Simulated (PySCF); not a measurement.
PySCF input:

```python
from pyscf import gto, scf, dft

mol = gto.M(
    atom='''
    C    -0.30533261   -1.70728978    0.02202826
    C     0.49586612   -0.60667486   -0.00020802
    C    -0.03560035    0.72219420   -0.00712747
    H     0.36628103   -2.59455723    0.02243663
    H     1.59772456   -0.59297275   -0.01500254
    N    -0.41337207    1.81973609   -0.01365582
    ''',
    basis='def2-tzvpd',
    charge=-1,
    spin=0,
    verbose=4,
)

mf = dft.RKS(mol, xc='pw6b95').density_fit(auxbasis='def2-universal-jkfit')
mf.grids.level = 3
mf.conv_tol = 1e-9
mf.max_cycle = 100
mf.max_memory = 1500
mf.kernel()
if not mf.converged:
    mf = mf.newton()
    mf.kernel(mf.make_rdm1())
mf.analyze()
```

### Question
Which total energy does the run end on?

### Answer
-170.48787 Eh (PW6B95/def2-TZVPD).

It need not be the lowest isomer of its formula. Whether it binds its extra electron was not tested at this geometry.
